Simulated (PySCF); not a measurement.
Molecule: SMILES F[C@H]1C=CC1, C4H5F.

Molfile (atoms numbered from 1):
```
C4H5F
     RDKit          3D

 10 10  0  0  0  0  0  0  0  0999 V2000
   -1.8471    0.8010    0.5040 F   0  0  0  0  0  0  0  0  0  0  0  0
   -0.8514    0.3661   -0.3285 C   0  0  1  0  0  0  0  0  0  0  0  0
    0.5198    0.9497   -0.1195 C   0  0  0  0  0  0  0  0  0  0  0  0
    1.0764   -0.2545    0.0815 C   0  0  0  0  0  0  0  0  0  0  0  0
   -0.2295   -1.0120    0.0252 C   0  0  0  0  0  0  0  0  0  0  0  0
   -1.2249    0.4320   -1.3660 H   0  0  0  0  0  0  0  0  0  0  0  0
    0.9051    1.9699   -0.1817 H   0  0  0  0  0  0  0  0  0  0  0  0
    2.1102   -0.5912    0.1991 H   0  0  0  0  0  0  0  0  0  0  0  0
   -0.3263   -1.8124   -0.7272 H   0  0  0  0  0  0  0  0  0  0  0  0
   -0.5930   -1.3807    0.9967 H   0  0  0  0  0  0  0  0  0  0  0  0
  1  2  1  0
  2  3  1  0
  3  4  2  0
  4  5  1  0
  5  2  1  0
  2  6  1  6
  3  7  1  0
  4  8  1  0
  5  9  1  0
  5 10  1  0
M  END
```

Geometry PBE0-D3(BJ)/def2-SVP throughout; GIAO in PySCF, gas phase, one conformer, non-relativistic; equivalent atoms averaged; functional PBE0.

For orientation, aug-cc-pVDZ gives these shifts δ (against TMS at the same level): C4 139.2, C3 139.4, C2 84.3, C5 40.6, H7 6.52, H8 6.62, H6 5.35, H10 2.69, H9 2.90 ppm.

A run gave: C4 154.5, C3 154.3, C2 91.0, C5 44.1, H7 6.39, H8 6.33, H6 5.24, H10 2.99, H9 3.05 ppm (shifts δ (against TMS at the same level)).

**Question.** Which basis set was used in that run?
A. pcSseg-2
B. STO-3G
C. pcSseg-0
D. 6-31G*

**Answer.** C. H10 tells them apart best: pcSseg-0 gives 2.99, 6-31G* gives 2.65, pcSseg-2 gives 2.66, STO-3G gives 2.12 ppm.

Wall-clock times with 10 atoms in the input: PBE0/STO-3G NMR shielding, 1.8 s; PBE0/pcSseg-0 NMR shielding, 3.2 s; PBE0/6-31G* NMR shielding, 4.4 s; PBE0/aug-cc-pVDZ NMR shielding, 11 s; PBE0/pcSseg-2 NMR shielding, 21 s. They ran on one thread (processor not recorded). Each time covers all that its run computed.
